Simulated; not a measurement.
Caution, from a PySCF single point (B3LYP-D3(BJ)/def2-TZVPD) at this geometry: the highest occupied level lies above zero, so the state may not be bound.

Species: C$_{2}$H$_{5}$O, SMILES `CC[O-]` (charge -1, multiplicity 1).

Task: Give a relaxed geometry from B3LYP-D3(BJ)/def2-TZVPD in the unnamed code.

Result: the end point of this relaxation (outside a Z-matrix the atoms follow the SMILES, hydrogens last).
Z-matrix (Å, degrees):
```
C
H 1 1.0958
H 1 1.0958 2 107.73
H 1 1.1026 2 108.95 3 -118.05
C 1 1.5564 2 109.59 3 119.16
O 5 1.3331 1 114.33 2 -59.01
H 5 1.1358 6 114.56 1 -120.73
H 5 1.1358 7 102.86 6 124.96
```
